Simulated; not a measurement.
Input:

Input:
```yaml
crystal:
  periodic: [false, false, false]
  atoms:
    - {symbol: C, position_ang: [-0.00000000, -0.00000000, -0.49689011]}
    - {symbol: N, position_ang: [0.00000000, 0.00000000, 0.64927938]}
    - {symbol: H, position_ang: [-0.00000000, -0.00000000, -1.56361504]}
basis:
  gaussian:
    orbitals: def2-TZVP
hamiltonian:
  xc: {name: SVWN5}
relax: {f_tol: 0.003, max_steps: 100}
```

Predict the final energy.

-92.65249 Eh (SVWN5/def2-TZVP). The basis has 68 functions.
